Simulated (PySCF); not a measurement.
PySCF input (BP86/6-31G* (5d)):

```python
from pyscf import gto, dft

mol = gto.M(
    atom='''
    C     0.04224489   -0.56967492    0.04211330
    O    -0.04486502    0.78779394   -0.03501777
    H     1.07433732   -0.94369547   -0.01301193
    H    -0.49479825   -0.99234206    0.90297455
    H    -0.47408828   -0.94826445   -0.86250030
    ''',
    basis='6-31g*',
    charge=0,
    spin=1,
    verbose=4,
)

mf = dft.UKS(mol, xc='bp86')
mf.grids.level = 3
mf.conv_tol = 1e-9
mf.max_cycle = 100
mf.max_memory = 1500
mf.kernel()
if not mf.converged:
    mf = mf.newton()
    mf.kernel(mf.make_rdm1())
mo, _, stable, _ = mf.stability(return_status=True)
if not stable:
    mf.kernel(mf.make_rdm1(mo, mf.mo_occ))
    stable = mf.stability(return_status=True)[2]
mf.dip_moment()
```

From the output:

```
  HOMO = -0.205293422342  LUMO = -0.180096647338  gap/eV = 0.68564
cycle= 5 E= -115.042682189139  delta_E= -0.00119  |g|= 0.00441  |ddm|= 0.038
  alpha nocc = 9  HOMO = -0.223699112413584  LUMO = 0.0822086445510797
  beta  nocc = 8  HOMO = -0.206196344590494  LUMO = -0.180685957731214
  HOMO = -0.20619634459  LUMO = -0.180685957731  gap/eV = 0.69417
cycle= 6 E= -115.042692278695  delta_E= -1.01e-05  |g|= 0.00124  |ddm|= 0.00614
  alpha nocc = 9  HOMO = -0.223896745561585  LUMO = 0.0822755738150152
  beta  nocc = 8  HOMO = -0.206273067388195  LUMO = -0.180554360227147
  HOMO = -0.206273067388  LUMO = -0.180554360227  gap/eV = 0.69984
cycle= 7 E= -115.04269324795  delta_E= -9.69e-07  |g|= 0.000289  |ddm|= 0.00163
  alpha nocc = 9  HOMO = -0.223890993578463  LUMO = 0.0822678406829964
  beta  nocc = 8  HOMO = -0.20624839990589  LUMO = -0.180545987213363
  HOMO = -0.206248399906  LUMO = -0.180545987213  gap/eV = 0.69940
cycle= 8 E= -115.042693290866  delta_E= -4.29e-08  |g|= 6.46e-05  |ddm|= 0.000279
  alpha nocc = 9  HOMO = -0.223886236109738  LUMO = 0.0822734816588766
  beta  nocc = 8  HOMO = -0.206233997427204  LUMO = -0.180537296569451
  HOMO = -0.206233997427  LUMO = -0.180537296569  gap/eV = 0.69924
cycle= 9 E= -115.042693293509  delta_E= -2.64e-09  |g|= 1.14e-05  |ddm|= 8.04e-05
  alpha nocc = 9  HOMO = -0.223885958139096  LUMO = 0.082273020758711
  beta  nocc = 8  HOMO = -0.206232761552516  LUMO = -0.180536878860912
  HOMO = -0.206232761553  LUMO = -0.180536878861  gap/eV = 0.69922
cycle= 10 E= -115.042693293598  delta_E= -8.92e-11  |g|= 2.06e-06  |ddm|= 1.54e-05
  alpha nocc = 9  HOMO = -0.223886623957481  LUMO = 0.0822729501232007
  beta  nocc = 8  HOMO = -0.206233455264742  LUMO = -0.180537449184555
  HOMO = -0.206233455265  LUMO = -0.180537449185  gap/eV = 0.69922
Extra cycle  E= -115.042693293602  delta_E= -3.38e-12  |g|= 1.72e-06  |ddm|= 5.6e-06
converged SCF energy = -115.042693293602  <S^2> = 0.75193783  2S+1 = 2.0019369
uhf_internal: lowest eigs of H = [0.01309585 0.33308901 0.44937339]
<class 'pyscf.dft.uks.UKS'> wavefunction is stable in the internal stability analysis
Dipole moment(X, Y, Z, Debye): -0.01644, -2.01388, -0.13518
```

The geometry given is a B3LYP-D3(BJ)/def2-TZVP minimum.
